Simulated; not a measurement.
**C3H6O (cyclopropanol): HF/3-21G**

Aim: the energy change on altering one bond length of C3H6O (cyclopropanol) at HF/3-21G, from 2 runs. 

The calculation is run with an electronic-structure code.

45 further runs of the same task are left out: 45 set aside as unsound or not needed. Runs told in other sessions of the task aren't counted.

## 1. The system as given

The species is C3H6O (10 atoms), meant as a singlet with charge 0. As SMILES, `OC1CC1`. The coordinates come from a PBE0-D4/def2-TZVP relaxation. This is one conformer, not always the lowest.

Bond lengths: O1–C2 1.393 Å, C2–C3 1.496 Å, C2–C4 1.484 Å, C3–C4 1.506 Å, O1–H5 0.961 Å, C2–H6 1.088 Å, C3–H7 1.083 Å, C3–H8 1.083 Å, C4–H9 1.082 Å, C4–H10 1.083 Å. Some angles: O1–C2–C3 119.4°, O1–C2–C4 116.1°, C3–C2–C4 60.7°, C2–C3–C4 59.2°, C2–C4–C3 60.0°, O1–C2–H6 114.9°, C3–C2–H6 117.6°, C4–C2–H6 117.5°, C2–O1–H5 108.1°, C2–C3–H7 118.7°.

## 2. A single-point energy at HF/3-21G

The input, molecule.yaml:

```yaml
crystal:
  periodic: [false, false, false]
  atoms:
    - {symbol: O, position_ang: [-0.629730, 1.024550, -1.228680]}
    - {symbol: C, position_ang: [-0.551460, 0.357980, -0.008220]}
    - {symbol: C, position_ang: [0.184610, -0.941840, 0.071850]}
    - {symbol: C, position_ang: [0.787530, 0.320620, 0.629880]}
    - {symbol: H, position_ang: [-1.263000, 0.560590, -1.782990]}
    - {symbol: H, position_ang: [-1.414620, 0.488780, 0.641340]}
    - {symbol: H, position_ang: [-0.170770, -1.699780, 0.759090]}
    - {symbol: H, position_ang: [0.608360, -1.318730, -0.850920]}
    - {symbol: H, position_ang: [0.854450, 0.438620, 1.703810]}
    - {symbol: H, position_ang: [1.594630, 0.769200, 0.064850]}
basis:
  gaussian:
    orbitals: 3-21G.json
output:
  orbitals: {seedname: orbitals}
accuracy: high
magnetization:
  spin_polarized: false
  initial_magnetization: 0
hamiltonian:
  xc: hf
```

The basis set 3-21G is read from a file made from the Basis Set Exchange's data (not shown).

The run is started by

```bash
$ dft run molecule.yaml --threads 1 --pin off --max-ram 3480MiB --events-out events.jsonl --progress --plain --runs-dir runs
```

Standard output:

```text
Warning: RAYON_NUM_THREADS=1 ignored (pool sized by the plan → 1); use --threads N
Functional definition: HF
  name "HF"
  exchange = exact_x
  correlation = 0
1144 factors; integrals over basis functions are off by at most 7.5e-9 eV
mean field evaluation 1: about -5190.9752 eV, gradient 2.8e1 eV
mean field evaluation 2: about -5190.9582 eV, gradient 2.8e1 eV
mean field evaluation 4: about -5192.7609 eV, gradient 2.6e0 eV
mean field evaluation 8: about -5192.7786 eV, gradient 5.5e-5 eV
mean field -5192.77856266 eV, -190.8310923861 hartree, gradient 1.3e-8 eV, S^2 0.000000; 0 other end points of the search recorded, 0 dependent functions left out
reference -5192.77856266 eV, -190.8310923861 hartree; 16, 16 occupied and 32, 32 virtual orbitals, 1144 factors
Total energy: -5192.77856266 eV, -190.8310923861 hartree
```

It took 0.46 s on 1 thread of Arm Neoverse V2, shared host; peak memory 0.098 GiB.

## 3. The distorted shape at the same level

The input, job.yaml:

```yaml
crystal:
  periodic: [false, false, false]
  atoms:
    - symbol: O
      position_ang: [-0.500239, 1.004927, -1.326127]
    - symbol: C
      position_ang: [-0.421969, 0.338357, -0.105667]
    - symbol: C
      position_ang: [0.314101, -0.961463, -0.025597]
    - symbol: C
      position_ang: [0.917021, 0.300997, 0.532433]
    - symbol: H
      position_ang: [-1.133509, 0.540967, -1.880437]
    - symbol: H
      position_ang: [-1.414620, 0.488780, 0.641340]
    - symbol: H
      position_ang: [-0.041279, -1.719403, 0.661643]
    - symbol: H
      position_ang: [0.737851, -1.338353, -0.948367]
    - symbol: H
      position_ang: [0.983941, 0.418997, 1.606363]
    - symbol: H
      position_ang: [1.724121, 0.749577, -0.032597]
basis:
  gaussian:
    orbitals: 3-21G.json
total_charge: 0
output:
  orbitals: {seedname: orbitals}
hamiltonian:
  xc: hf
accuracy: high
```

The basis set 3-21G is read from a file made from the Basis Set Exchange's data (not shown).

The run is started by

```bash
$ dft run job.yaml --threads 1 --pin off --max-ram 3480MiB --events-out events.jsonl --progress --plain --runs-dir runs
```

Standard output:

```text
Warning: RAYON_NUM_THREADS=1 ignored (pool sized by the plan → 1); use --threads N
[... 4 set-up lines as earlier in the session ...]
1146 factors; integrals over basis functions are off by at most 3.5e-9 eV
mean field evaluation 1: about -5190.5106 eV, gradient 2.8e1 eV
mean field evaluation 2: about -5190.4955 eV, gradient 2.8e1 eV
mean field evaluation 4: about -5192.3400 eV, gradient 2.6e0 eV
mean field evaluation 8: about -5192.3597 eV, gradient 7.3e-5 eV
mean field -5192.35971448 eV, -190.8156999994 hartree, gradient 1.2e-8 eV, S^2 0.000000; 0 other end points of the search recorded, 0 dependent functions left out
reference -5192.35971448 eV, -190.8156999994 hartree; 16, 16 occupied and 32, 32 virtual orbitals, 1146 factors
Total energy: -5192.35971448 eV, -190.8156999994 hartree
```

It took 0.46 s on 1 thread of Arm Neoverse V2, shared host; peak memory 0.098 GiB.

## 4. What came out

At HF/3-21G:

```
                                                         quantity          value
                                        first shape: total energy  -190.83109 Eh
                                         first shape: HOMO energy      -10.84 eV
                                         first shape: LUMO energy        7.15 eV
                                       first shape: HOMO–LUMO gap       17.98 eV
                                    distorted shape: total energy  -190.81570 Eh
                                     distorted shape: HOMO energy      -10.79 eV
                                     distorted shape: LUMO energy        6.67 eV
                                   distorted shape: HOMO–LUMO gap       17.46 eV
energy change with the C2–H6 bond stretched from 1.088 to 1.251 Å       0.419 eV
```

In words: With the C2–H6 bond stretched from 1.088 to 1.251 Å the energy rises by 0.42 eV (9.7 kcal/mol). The first shape isn't relaxed at this level, so the change isn't measured from a minimum.
